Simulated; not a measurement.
# One shape, several levels: [AlH4]− (SMILES [H][Al-]([H])([H])[H])

Aim: a comparison of 6 runs (PBE0/6-31G, revPBE/3-21G, wB97X/6-31G, RPA@PBE/3-21G, CCSD/3-21G, CCSD/6-31G) of [AlH4]−. 

The calculation is run with an electronic-structure code.

6 further runs of the same task are left out: 6 that didn't finish.

### Step 1. The molecule

[AlH4]− has 5 atoms, charge -1, and is taken as a singlet. As SMILES, `[H][Al-]([H])([H])[H]`. The H2–Al1 distance was set to 2.441 Å, away from the relaxed value. At this shape a bond of the SMILES string is far longer than usual.

Bond lengths: Al1–H3 1.628 Å, Al1–H4 1.628 Å, Al1–H5 1.628 Å. Angles: H3–Al1–H4 109.3°, H3–Al1–H5 109.5°, H4–Al1–H5 109.6°.

### Step 2. The energy at PBE0/6-31G (run 1)

Input file in.yaml:

```yaml
crystal:
  periodic: [false, false, false]
  atoms:
    - symbol: Al
      position_ang: [-0.008605, 0.008040, -0.813582]
    - symbol: H
      position_ang: [0.012860, -0.019320, 1.627070]
    - symbol: H
      position_ang: [1.522885, 0.022120, -1.366452]
    - symbol: H
      position_ang: [-0.781065, 1.343240, -1.333712]
    - symbol: H
      position_ang: [-0.774695, -1.317600, -1.367622]
basis:
  gaussian:
    orbitals: 6-31G
total_charge: -1
hamiltonian:
  xc: {name: PBE0}
accuracy: high
```

Run with:

```sh
$ dft run in.yaml --threads 1 --pin off --max-ram 2610MiB --events-out events.jsonl --progress --plain --runs-dir runs
```

Log:

```text
Warning: RAYON_NUM_THREADS=1 ignored (pool sized by the plan → 1); use --threads N
Functional definition: PBE0
  name "PBE0"
  parameter a = 0.25
  parameter kappa = 0.804
  parameter beta = 0.06672455060314922
  exchange = (1 - a)*pbe_x(kappa = kappa, mu = beta*pi^2/3) + a*exact_x
  correlation = pbe_c(beta = beta)
480 factors; integrals over basis functions are off by at most 2.9e-9 eV
mean field evaluation 1: about -6656.2266 eV, gradient 9.5e0 eV
mean field evaluation 2: about -6656.3607 eV, gradient 7.8e0 eV
mean field evaluation 4: about -6656.7657 eV, gradient 1.2e-1 eV
mean field evaluation 8: about -6656.7644 eV, gradient 1.2e-4 eV
mean field -6656.76440432 eV, -244.6315797417 hartree, gradient 1.9e-8 eV, S^2 0.000000; 0 other end points of the search recorded, 0 dependent functions left out
reference -6656.76440738 eV, -244.6315798542 hartree; 9, 9 occupied and 12, 12 virtual orbitals, 480 factors
Total energy: -6656.76440738 eV, -244.6315798542 hartree
```

Run time: 0.99 s. Hardware: 1 thread of Arm Neoverse V1, shared host.

### Step 3. A single-point energy at revPBE/3-21G (run 2)

Input file input.yaml:

```yaml
crystal:
  periodic: [false, false, false]
  atoms:
    - {symbol: Al, position_ang: [-0.008605, 0.008040, -0.813582]}
    - {symbol: H, position_ang: [0.012860, -0.019320, 1.627070]}
    - {symbol: H, position_ang: [1.522885, 0.022120, -1.366452]}
    - {symbol: H, position_ang: [-0.781065, 1.343240, -1.333712]}
    - {symbol: H, position_ang: [-0.774695, -1.317600, -1.367622]}
basis:
  gaussian:
    orbitals: 3-21G.json
total_charge: -1
hamiltonian:
  xc: {name: revPBE}
accuracy: high
```

The basis set 3-21G is read from a file made from the Basis Set Exchange's data (not shown).

Run with:

```sh
$ dft run input.yaml --threads 1 --pin off --max-ram 2610MiB --events-out events.jsonl --progress --plain --runs-dir runs
```

Log:

```text
Warning: RAYON_NUM_THREADS=1 ignored (pool sized by the plan → 1); use --threads N
Functional definition: revPBE
  name "revPBE"
  parameter kappa = 1.245
  parameter beta = 0.06672455060314922
  exchange = pbe_x(kappa = kappa, mu = beta*pi^2/3)
  correlation = pbe_c(beta = beta)
421 factors; integrals over basis functions are off by at most 2.4e-9 eV
mean field evaluation 1: about -6621.6677 eV, gradient 1.3e1 eV
mean field evaluation 2: about -6620.4020 eV, gradient 1.8e1 eV
mean field evaluation 4: about -6622.5969 eV, gradient 5.9e-1 eV
mean field evaluation 8: about -6622.5938 eV, gradient 2.0e-3 eV
mean field evaluation 16: about -6622.5938 eV, gradient 9.8e-8 eV
mean field -6622.59383035 eV, -243.3758343099 hartree, gradient 9.8e-8 eV, S^2 0.000000; 0 other end points of the search recorded, 0 dependent functions left out
reference -6622.59383497 eV, -243.3758344797 hartree; 9, 9 occupied and 12, 12 virtual orbitals, 421 factors
Total energy: -6622.59383497 eV, -243.3758344797 hartree
```

Run time: 0.85 s. Hardware: 1 thread of Arm Neoverse V1, shared host.

Runs 3 to 4 aren't shown in full; the table further down has their settings and results.

### Step 4. A single-point energy at CCSD/3-21G (run 5)

input.yaml: that of step 3 with these lines changed.

```diff
@@ -9,7 +9,6 @@
 basis:
-  gaussian:
-    orbitals: 3-21G.json
+  gaussian: {orbitals: 3-21G.json}
 total_charge: -1
-hamiltonian:
-  xc: {name: revPBE}
+correlation: {method: ccsd, frozen_orbitals: {Al: 5, H: 0}}
 accuracy: high
+scf: {omitted_lower_state_checks: [cluster_reference, increment]}
```

The basis set 3-21G is read from a file made from the Basis Set Exchange's data (not shown).

Run with:

```sh
$ dft run input.yaml --threads 1 --pin off --max-ram 2610MiB --events-out events.jsonl --progress --plain --runs-dir runs
```

Log:

```text
Warning: RAYON_NUM_THREADS=1 ignored (pool sized by the plan → 1); use --threads N
[... 11 lines left out ...]
5 core orbitals not correlated: weight in the atoms' cores, before any rotation towards them, 1.000 or more for the frozen orbitals, at most 0.000 for the correlated occupied ones
[... 23 lines left out ...]
Total energy: -6609.92345163 eV, -242.9102064802 hartree
Checks for a lower state left out: cluster_reference, increment
```

It took 0.18 s on 1 thread of Arm Neoverse V1, shared host.

### Step 5. The energy at CCSD/6-31G (run 6)

Input file job.yaml:

```yaml
crystal:
  periodic: [false, false, false]
  atoms:
    - symbol: Al
      position_ang: [-0.008605, 0.008040, -0.813582]
    - symbol: H
      position_ang: [0.012860, -0.019320, 1.627070]
    - symbol: H
      position_ang: [1.522885, 0.022120, -1.366452]
    - symbol: H
      position_ang: [-0.781065, 1.343240, -1.333712]
    - symbol: H
      position_ang: [-0.774695, -1.317600, -1.367622]
basis:
  gaussian: {orbitals: 6-31G}
total_charge: -1
correlation: {method: ccsd, frozen_orbitals: {Al: 5, H: 0}}
accuracy: high
scf: {omitted_lower_state_checks: [cluster_reference, increment]}
```

Run with:

```sh
$ dft run job.yaml --threads 1 --pin off --max-ram 2610MiB --events-out events.jsonl --progress --plain --runs-dir runs
```

Log:

```text
Warning: RAYON_NUM_THREADS=1 ignored (pool sized by the plan → 1); use --threads N
[... 11 lines left out ...]
5 core orbitals not correlated: weight in the atoms' cores, before any rotation towards them, 1.000 or more for the frozen orbitals, at most 0.000 for the correlated occupied ones
[... 21 lines left out ...]
Total energy: -6645.56375940 eV, -244.2199636329 hartree
Checks for a lower state left out: cluster_reference, increment
```

It took 0.24 s on 1 thread of Arm Neoverse V1, shared host.

### Step 6. Overview of the runs

```tsv
run	level	frozen core orbitals	energy (Eh)	wall time
1	PBE0/6-31G	–	-244.631580	0.99 s
2	revPBE/3-21G	–	-243.375834	0.85 s
3	wB97X/6-31G	–	-244.744938	4.5 s
4	RPA@PBE/3-21G	5	-242.960258	1.2 s
5	CCSD/3-21G	5	-242.910206	0.18 s
6	CCSD/6-31G	5	-244.219964	0.24 s
```

### Step 7. Results

```
                                          quantity          value
                               run 6: total energy  -244.21996 Eh
run 6: correlation energy (5 core orbitals frozen)      -82.3 mEh
                              run 6: T1 diagnostic          0.021
```

What this shows: Totals of different functionals can't be ranked against each other. All runs together took 8 s, the longest 4.5 s.
